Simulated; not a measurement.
A nudged elastic band was laid between two geometries of C₂H₅Mg (8 atoms, charge -1, multiplicity 1).

The calculation used RKS B3LYP-D4/def2-SVP.

```yaml
movable_images: 5
climbing_image: yes
spring: 5.0 eV/Å²
optimiser: quadratic models (default)
start_path: through a guess of the saddle point
force_threshold: 0.03 eV/Å
iteration_limit: 60
end_points: relaxed
```

Initial state:

```xyz
8
Properties=species:S:1:pos:R:3
C -1.446 1.296 -1.249
Mg -0.043 0.129 -0.422
C 1.061 -0.990 1.082
H -2.192 0.875 -1.958
H -1.195 2.318 -1.606
H 1.391 -0.352 1.928
H 1.974 -1.479 0.689
H 0.450 -1.798 1.536
```

Final state:

```xyz
8
Properties=species:S:1:pos:R:3
C -1.207 1.226 -1.548
Mg -0.368 0.222 -0.030
C 1.040 -0.987 1.107
H -2.146 0.866 -2.021
H -1.253 2.337 -1.535
H 1.520 -0.407 1.921
H 1.866 -1.411 0.500
H 0.547 -1.846 1.605
```

Q: Which bonds break or form, and what moves?

A: No bond is made or broken. The height of C1 over the plane of its neighbours goes from -0.26 to 0.26 Å.

Q: What energy profile does the band end with?

A: The run converged. The highest image is number 4 of 0 to 6, 0.022 eV above the ends, which have the same energy within 2 meV. A vibrational analysis at the climbing image gives one clearly imaginary mode, 142i cm⁻¹: a first-order saddle point. Limits of this set-up: an anion without diffuse functions, the dipole of an ion depends on the origin.

| image | path coordinate (Å) | energy (eV) | height of C1 over the plane of its neighbours (Å) |
| --- | --- | --- | --- |
| 0 | 0.00 | 0.000 | -0.26 |
| 1 | 0.15 | 0.000 | -0.26 |
| 2 | 0.29 | 0.002 | -0.24 |
| 3 | 0.44 | 0.013 | -0.14 |
| 4 | 0.59 | 0.022 | 0.01 |
| 5 | 0.79 | 0.008 | 0.19 |
| 6 | 0.99 | 0.001 | 0.26 |

Q: What is the geometry of the highest image?

A: 
```xyz
8
Properties=species:S:1:pos:R:3
C -1.336 1.264 -1.413
Mg -0.195 0.180 -0.220
C 1.057 -0.999 1.104
H -2.123 0.860 -2.080
H -1.302 2.367 -1.512
H 1.511 -0.377 1.903
H 1.899 -1.502 0.590
H 0.489 -1.794 1.628
```

Q: What are the harmonic wavenumbers there?

A: 142i, 48, 130, 299, 412, 421, 536, 554, 703, 1120, 1293, 1434, 1437, 2959, 2984, 3027, 3036, 3051 cm⁻¹.

Run time: 2.2 min on 1 thread of Arm Neoverse V2, with other jobs on the host, peak memory 0.13 GiB.
